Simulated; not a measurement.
Input file:

```yaml
crystal:
  periodic: [false, false, false]
  atoms:
    - {symbol: Al, position_ang: [-0.000005, -0.119480, 2.946938]}
    - {symbol: Al, position_ang: [-0.000014, 0.077838, 0.382282]}
    - {symbol: N, position_ang: [-0.000007, -0.302525, -1.274166]}
    - {symbol: H, position_ang: [0.000027, 0.344168, -2.055055]}
basis:
  gaussian: {orbitals: def2-SVP, fitting: {mean_field: def2-universal-jkfit}}
total_charge: 1
magnetization: {spin_polarized: false, initial_magnetization: 1}
hamiltonian: {xc: hf}
output: {orbitals: {seedname: orbitals}}
```

```sh
$ dft run in.yaml --threads 1 --pin off --events-out ev --progress --plain --max-ram 2393MiB
```

Log:

```
351 factors; integrals over basis functions are off by at most 1.9e-1 eV
mean field evaluation 1: about -14630.3792 eV, gradient 7.4e1 eV
mean field evaluation 2: about -14485.2787 eV, gradient 1.3e2 eV
mean field evaluation 4: about -14647.4031 eV, gradient 7.9e0 eV
mean field evaluation 8: about -14648.5446 eV, gradient 8.3e0 eV
mean field evaluation 16: about -14649.5532 eV, gradient 2.0e-1 eV
mean field evaluation 32: about -14649.4656 eV, gradient 3.2e-1 eV
mean field evaluation 64: about -14645.3677 eV, gradient 6.7e0 eV
mean field evaluation 96: about -14641.8475 eV, gradient 5.9e0 eV
mean field evaluation 128: about -14644.8522 eV, gradient 3.9e0 eV
mean field evaluation 160: about -14639.9260 eV, gradient 1.1e1 eV
mean field evaluation 192: about -14641.8200 eV, gradient 4.2e0 eV
mean field evaluation 224: about -14647.8913 eV, gradient 6.1e-3 eV
mean field -14649.56418398 eV, -538.3615539301 hartree, gradient 8.7e-6 eV, S^2 0.750000; 6 other end points of the search recorded, 0 dependent functions left out
reference -14649.56418398 eV, -538.3615539301 hartree; 17, 16 occupied and 38, 39 virtual orbitals, 351 factors
Total energy: -14649.56418398 eV, -538.3615539301 hartree
```

Ran on 1 thread of Arm Neoverse V2, shared host: 1.9 s wall, 0.18 GiB peak host memory.
